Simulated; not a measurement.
Elastic constant C12 of zinc-blende CdTe at several levels of theory

No measured value is used here.

```csv
level (code),value (GPa),cell (Å³/atom)
LDA,40.1,32.90
PBE,29.7,36.22
PBE+SOC,29.4,36.25
PBEsol,35.7,34.15
PBEsol+SOC,35.4,34.17
r²SCAN,34.7,35.25
B3LYP (VWN-RPA form),28.5,37.14
HSE06,33.5,35.33
```

Each level is taken at its own relaxed cell. Cutoffs and k meshes differ between the levels. The program's density-functional and Hartree–Fock values are scalar-relativistic unless marked +SOC, with PAW data made under PBE.

The program is a first-principles code.
